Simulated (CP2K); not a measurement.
# C3H6F2 (1,3-difluoropropane) at PBE/cc-pVDZ

Aim: the energy change on altering one bond length of C3H6F2 (1,3-difluoropropane) at PBE/cc-pVDZ, from 2 runs. 

The calculation is run with CP2K 2026.2.

3 further runs of the same task are left out: 2 that didn't finish, 1 set aside as unsound or not needed.

## (1) The system as given

C3H6F2 has 11 atoms, charge 0, and is taken as a singlet. As SMILES, `FCCCF`. Geometry: relaxed at PBE0-D4/def2-TZVP. This is one conformer, not always the lowest.

Bond lengths: F1–C2 1.383 Å, C2–C3 1.509 Å, C3–C4 1.507 Å, C4–F5 1.386 Å, C2–H6 1.096 Å, C2–H7 1.093 Å, C3–H8 1.093 Å, C3–H9 1.095 Å, C4–H10 1.095 Å, C4–H11 1.093 Å. Some angles: F1–C2–C3 109.8°, C2–C3–C4 112.4°, C3–C4–F5 110.3°, F1–C2–H6 107.7°, F1–C2–H7 107.9°, C3–C2–H6 111.1°, C3–C2–H7 111.3°, C2–C3–H8 109.6°, C2–C3–H9 109.3°, C4–C3–H8 109.6°.

## (2) The energy at PBE/cc-pVDZ

File qs.inp:

```
&GLOBAL
  PROJECT_NAME qs
  RUN_TYPE ENERGY
  PRINT_LEVEL MEDIUM
&END GLOBAL
&FORCE_EVAL
  METHOD Quickstep
  &DFT
    BASIS_SET_FILE_NAME ./cc_pvdz.basis
    POTENTIAL_FILE_NAME POTENTIAL
    # Quickstep
    &QS
      METHOD GAPW
      EPS_DEFAULT 1.0E-10
    &END QS
    &MGRID
      CUTOFF 280
      REL_CUTOFF 50
      NGRIDS 4
    &END MGRID
    # isolated system
    &POISSON
      PERIODIC NONE
      POISSON_SOLVER MULTIPOLE
    &END POISSON
    &SCF
      SCF_GUESS ATOMIC
      EPS_SCF 1.0E-06
      MAX_SCF 50
      &OT
        MINIMIZER CG
        PRECONDITIONER FULL_ALL
      &END OT
      &OUTER_SCF
        EPS_SCF 1.0E-06
        MAX_SCF 8
      &END OUTER_SCF
    &END SCF
    &XC
      &XC_FUNCTIONAL
        &GGA_X_PBE
        &END GGA_X_PBE
        &GGA_C_PBE
        &END GGA_C_PBE
      &END XC_FUNCTIONAL
    &END XC
    # extra output
    &PRINT
      &MOMENTS
        PERIODIC F
        REFERENCE COM
        MAX_MOMENT 1
      &END MOMENTS
      &MO_CUBES
        NLUMO 5
        NHOMO -1
        WRITE_CUBE F
      &END MO_CUBES
      &LOWDIN ON
      &END LOWDIN
      &HIRSHFELD OFF
      &END HIRSHFELD
    &END PRINT
  &END DFT
  # structure
  &SUBSYS
    &CELL
      ABC 10.9 10.6 9.9
      PERIODIC NONE
    &END CELL
    &COORD
      F     -1.964400     1.432700    -0.107100
      C     -0.715300     1.000700     0.300600
      C     -0.375000    -0.298800    -0.387800
      C      0.967500    -0.838200     0.034700
      F      1.975600     0.040200    -0.331200
      H     -0.744500     0.875300     1.388600
      H      0.008000     1.781800     0.054100
      H     -0.388200    -0.154300    -1.471600
      H     -1.138100    -1.046200    -0.147100
      H      1.026200    -0.968100     1.120800
      H      1.173400    -1.798000    -0.445900
    &END COORD
    &TOPOLOGY
      &CENTER_COORDINATES
      &END CENTER_COORDINATES
    &END TOPOLOGY
    &KIND F
      BASIS_SET cc-pVDZ
      POTENTIAL ALL
      LEBEDEV_GRID 194
      RADIAL_GRID 100
    &END KIND
    &KIND C
      BASIS_SET cc-pVDZ
      POTENTIAL ALL
      LEBEDEV_GRID 194
      RADIAL_GRID 100
    &END KIND
    &KIND H
      BASIS_SET cc-pVDZ
      POTENTIAL ALL
      LEBEDEV_GRID 194
      RADIAL_GRID 100
    &END KIND
  &END SUBSYS
&END FORCE_EVAL
```

Started as:

```console
OMP_NUM_THREADS=1 cp2k.psmp -i qs.inp > qs.out 2>&1
```

Output (excerpt; [...] marks lines left out):

```text
CP2K| version string:                                       CP2K version 2026.2
[...]
 GLOBAL| Method name                                                        CP2K
[...]
 GLOBAL| Run type                                                         ENERGY
[...]
 DFT| Spin restricted Kohn-Sham (RKS) calculation                            RKS
 DFT| Multiplicity                                                             1
[...]
 DFT| Charge                                                                   0
[...]
 FUNCTIONAL| GGA_X_PBE:
[...]
 FUNCTIONAL| GGA_C_PBE:
[...]
 QS| Method:                                                                GAPW
[...]
 QS| Density cutoff [a.u.]:                                                140.0
[...]
 QS| Relative density cutoff [a.u.]:                                        25.0
[...]
                             - Atoms:                                         11
[...]
                             - Spherical basis functions:                    100
[...]
 Number of electrons:                                                         42
[...]
     1 OT CG       0.15E+00    1.1     0.16058686      -310.3879555588 -3.10E+02
[...]
    20 OT CG       0.30E+00    1.1     0.00000079      -317.2546427304 -5.24E-10
  *** SCF run converged in    20 steps ***
[...]
  Overlap energy of the core charge distribution:               0.00000492701387
  Self energy of the core charge distribution:               -304.92786297996633
  Core Hamiltonian energy:                                    -28.18844487471690
  Hartree energy:                                              78.30246973976523
  Exchange-correlation energy:                                -14.67752276367176
[...]
                     Mulliken Population Analysis
 #  Atom  Element  Kind  Atomic population                           Net charge
       1     F        1          9.215309                             -0.215309
       2     C        2          5.800622                              0.199378
       3     C        2          6.099004                             -0.099004
       4     C        2          5.818233                              0.181767
       5     F        1          9.215583                             -0.215583
       6     H        3          0.984466                              0.015534
       7     H        3          0.974352                              0.025648
       8     H        3          0.961539                              0.038461
       9     H        3          0.971196                              0.028804
      10     H        3          0.981188                              0.018812
      11     H        3          0.978508                              0.021492
 # Total charge                             42.000000                  0.000000
[...]
  Dipole moment [Debye]
    X=  0.1889737E+00 Y= -0.1496002E+01 Z=  0.6625823E+00  Total=      1.6470424
[...]
 WARNING : did not converge in ot_eigensolver
 number of iterations          299  exceeded maximum
 current gradient / target gradient   4.8474208982115145E-005  /    1.0000000000000001E-005
[...]
 HOMO - LUMO gap [eV] :    8.161043
 ENERGY| Total FORCE_EVAL ( QS ) energy [hartree]           -317.254642730415014
[...]
```

Run time: 37 s. Hardware: 1 thread of Arm Neoverse V1, shared host; peak memory 0.62 GiB.

## (3) The distorted shape, same level

File qs.inp:

```
&GLOBAL
  PROJECT qs
  RUN_TYPE ENERGY
  PRINT_LEVEL MEDIUM
&END GLOBAL

&FORCE_EVAL
  METHOD Quickstep
  &DFT
    BASIS_SET_FILE_NAME ./cc_pvdz.basis
    POTENTIAL_FILE_NAME POTENTIAL
    &QS
      METHOD GAPW
      EPS_DEFAULT 1.0E-10
    &END QS
    &MGRID
      CUTOFF 280
      REL_CUTOFF 50
      NGRIDS 4
    &END MGRID
    &POISSON
      PERIODIC NONE
      POISSON_SOLVER MULTIPOLE
    &END POISSON
    &SCF
      SCF_GUESS ATOMIC
      EPS_SCF 1.0E-07
      MAX_SCF 150
      ADDED_MOS 10
      &DIAGONALIZATION
        ALGORITHM STANDARD
      &END DIAGONALIZATION
      &MIXING
        METHOD DIRECT_P_MIXING
        ALPHA 0.4
      &END MIXING
    &END SCF
    &XC
      &XC_FUNCTIONAL
        &GGA_X_PBE
        &END GGA_X_PBE
        &GGA_C_PBE
        &END GGA_C_PBE
      &END XC_FUNCTIONAL
    &END XC
    &PRINT
      &MOMENTS
        PERIODIC F
        REFERENCE COM
        MAX_MOMENT 1
      &END MOMENTS
      &MO ON
        ENERGIES T
        OCCUPATION_NUMBERS T
        NDIGITS 6
        &EACH
          QS_SCF 0
        &END EACH
        ADD_LAST NUMERIC
      &END MO
      &LOWDIN ON
      &END LOWDIN
      &HIRSHFELD OFF
      &END HIRSHFELD
    &END PRINT
  &END DFT
  &SUBSYS
    &CELL
      ABC 11 10.8 10
      PERIODIC NONE
    &END CELL
    &COORD
      UNIT bohr
      F     -3.8086599     3.0758430    -0.0072150
      C     -1.4482030     2.2594813     0.7632264
      C     -0.7086473    -0.5646502    -0.7328358
      C      1.8283100    -1.5839684     0.0655735
      F      3.7333429     0.0759670    -0.6258773
      H     -1.5033830     2.0225096     2.8192484
      H     -0.0813640     3.7355464     0.2974089
      H     -0.7335917    -0.2915847    -2.7809210
      H     -2.1506973    -1.9770315    -0.2779787
      H      1.9392369    -1.8294439     2.1180050
      H      2.2174046    -3.3977276    -0.8426289
    &END COORD
    &TOPOLOGY
      &CENTER_COORDINATES
      &END CENTER_COORDINATES
    &END TOPOLOGY
    &KIND F
      BASIS_SET cc-pVDZ
      POTENTIAL ALL
      LEBEDEV_GRID 194
      RADIAL_GRID 100
    &END KIND
    &KIND C
      BASIS_SET cc-pVDZ
      POTENTIAL ALL
      LEBEDEV_GRID 194
      RADIAL_GRID 100
    &END KIND
    &KIND H
      BASIS_SET cc-pVDZ
      POTENTIAL ALL
      LEBEDEV_GRID 194
      RADIAL_GRID 100
    &END KIND
  &END SUBSYS
&END FORCE_EVAL
```

Started as:

```console
OMP_NUM_THREADS=1 cp2k.psmp qs.inp > qs.out
```

Output (excerpt; [...] marks lines left out):

```text
CP2K| version string:                                       CP2K version 2026.2
[...]
 GLOBAL| Method name                                                        CP2K
[...]
 GLOBAL| Run type                                                         ENERGY
[...]
 DFT| Spin restricted Kohn-Sham (RKS) calculation                            RKS
 DFT| Multiplicity                                                             1
[...]
 DFT| Charge                                                                   0
[...]
 FUNCTIONAL| GGA_X_PBE:
[...]
 FUNCTIONAL| GGA_C_PBE:
[...]
 QS| Method:                                                                GAPW
[...]
 QS| Density cutoff [a.u.]:                                                140.0
[...]
 QS| Relative density cutoff [a.u.]:                                        25.0
[...]
                             - Atoms:                                         11
[...]
                             - Spherical basis functions:                    100
[...]
 Number of electrons:                                                         42
[...]
     1 P_Mix/Diag. 0.40E+00    1.3     1.01496962      -317.7281392888 -3.18E+02
[...]
    16 DIIS/Diag.  0.62E-07    1.3     0.00000007      -317.2392192261 -1.14E-13
  *** SCF run converged in    16 steps ***
[...]
  Overlap energy of the core charge distribution:               0.00000483421766
  Self energy of the core charge distribution:               -304.92786297996633
  Core Hamiltonian energy:                                    -28.42407989193417
  Hartree energy:                                              78.51738433503526
  Exchange-correlation energy:                                -14.60384414431547
[...]
  Dipole moment [Debye]
    X=  0.1234662E+00 Y= -0.1393237E+01 Z=  0.7093771E+00  Total=      1.5683011
 ENERGY| Total FORCE_EVAL ( QS ) energy [hartree]           -317.239219226093269
[...]
```

Wall time 23 s (1 thread of Arm Neoverse V1, shared host); peak memory 0.71 GiB.

## (4) Outcome

Level: PBE/cc-pVDZ.

| quantity | value |
| --- | --- |
| first shape: total energy | -317.25464 Eh |
| first shape: dipole moment | 1.65 D |
| first shape: HOMO energy | -7.21 eV |
| first shape: LUMO energy | 0.95 eV |
| first shape: HOMO–LUMO gap | 8.16 eV |
| distorted shape: total energy | -317.23922 Eh |
| distorted shape: dipole moment | 1.57 D |
| distorted shape: HOMO energy | -6.98 eV |
| distorted shape: LUMO energy | 0.99 eV |
| distorted shape: HOMO–LUMO gap | 7.97 eV |
| energy change with the C2–C3 bond stretched from 1.509 to 1.736 Å | 0.420 eV |

What this shows: With the C2–C3 bond stretched from 1.509 to 1.736 Å the energy rises by 0.42 eV (40.5 kJ/mol). The first shape isn't relaxed at this level, so the change isn't measured from a minimum.
